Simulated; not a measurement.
We consider BiOI (P4/nmm, No. 129), described by r²SCANh (PAW).

The run printed, among other lines:

```
WARN output.stress: scf.exx.energy_threshold = 1e-6 eV is looser than the 6e-8 eV advised for a stress under a hybrid functional (1e-8 eV for each atom of the …
Crystal: 6 atoms, lattice volume = 146.038 Å³
Basis set: ecut = 520 eV, 3971 PW (Γ), exchange–correlation on 90×90×216 points (27 copies of the dense FFT grid, shifted against one another)
Bands: 46, of which v1, the nominal top of the filled ones, is band 38 counted from 1 (37 counted from 0)
Symmetry: 16 space group operations
Space group: P4/nmm (ITA 129), of the structure as read, at distance tolerance 5.3e-5 Å
k-points: 30 of 144
Functional: x = r2scan, c = r2scan; τ floored in thin density (d = 2e-4 eV/Å³), warm-up for x = 0.9 r2scan + 0.1 exact, c = r2scan; τ floored in thin density (d = 2e-4 eV/Å³)
SCF iter   1: F=—  HF=-41016.315656 eV  |F-HF|=—  |Δ(HF+E_count)|=         —  Δρ=5.98e-3  dr2=5.96e-2  dr2_τ=1.10e-1
SCF iter   2: F=—  HF=-41016.386514 eV  |F-HF|=—  |Δ(HF+E_count)|=   7.09e-2  Δρ=4.62e-3  dr2=1.96e-2  dr2_τ=3.88e-3
  ...
Crystal: 6 atoms, lattice volume = 146.038 Å³
Initial density: handed on by an earlier stage of this run
Functional: x = 0.9 r2scan + 0.1 exact, c = r2scan; τ floored in thin density (d = 2e-4 eV/Å³)
Crystal: 6 atoms, lattice volume = 146.038 Å³
SCF iter   3: F=—  HF=-41013.933032 eV  |F-HF|=—  |Δ(HF+E_count)|=   1.02e-8  Δρ=1.39e-6  dr2=2.13e-9  dr2_τ=1.22e-10
SCF iter   4: F=-41013.933032 eV  HF=-41013.933032 eV  |F-HF|=5.09e-11  |Δ(HF+E_count)|=  2.98e-10  Δρ=5.20e-7  dr2=1.76e-10  dr2_τ=2.18e-11
SCF 3 converged in 4 iterations: F = -41013.933032 eV  dr2 = 1.76e-10
Free energy (F): -41013.933032 eV
Internal energy: -41013.933032 eV  (E = F + TS)
E sigma→0 (E₀):  -41013.933032 eV
Fermi energy:    9.115953 eV
--- Forces (eV/Å), atoms counted from 1 ---
  atom   1  Bi     0.00000000     0.00000000    -0.23506957
  atom   2  Bi     0.00000000     0.00000000     0.23506957
  atom   3  O      0.00000000     0.00000000     0.00000000
  atom   4  O      0.00000000     0.00000000     0.00000000
  atom   5  I      0.00000000     0.00000000     0.06729440
  atom   6  I      0.00000000     0.00000000    -0.06729440
--- Stress (GPa, compression-positive) ---
        0.070126       0.000000       0.000000
        0.000000       0.070126       0.000000
        0.000000       0.000000       0.359662
  P = ⅓ Tr σ = 0.1666 GPa (1.666 kbar)
```

Q: Write an input file that could have produced this run (the log leaves some choices open).

A: This is not unique; one that fits is 
Input:
```yaml
crystal:
  lattice:
    - [3.99399, 0.0, 0.0]
    - [0.0, 3.99399, 0.0]
    - [0.0, 0.0, 9.15486]
  atoms:
    - { symbol: Bi, position: [0.5, 0.0, 0.13358] }
    - { symbol: Bi, position: [0.0, 0.5, 0.86642] }
    - { symbol: O, position: [0.5, 0.5, 0.0] }
    - { symbol: O, position: [0.0, 0.0, 0.0] }
    - { symbol: I, position: [0.5, 0.0, 0.66586] }
    - { symbol: I, position: [0.0, 0.5, 0.33414] }
basis:
  ecutwfc: 520
  ecutrho_ratio: 4
  xc_grid: 3
kpoints:
  mp_grid: { grid: [6, 6, 4] }
  band_path:
    path:
      - [0, 0, 0]
      - [0.0, 0.40625, -0.5]
      - [0.0, 0.0, 0.276042]
    npoints: 1
hamiltonian:
  xc: r2scanh
  dispersion: none
  pseudopotentials: { kind: paw }
scf:
  occupations: { method: fermi_dirac, width: 0.01 }
  convergence: { dr2_threshold: 0.0000000006 }
output:
  forces: true
  stress: true
  eigenvalues: true
  write_bands: true
```

The PAW data were made under PBE.

Note: cell and atoms aren't relaxed at this level (largest force component 0.24 eV/Å).

The result took about 20 core-minutes (a rough figure).

The program is a code for electronic structure.
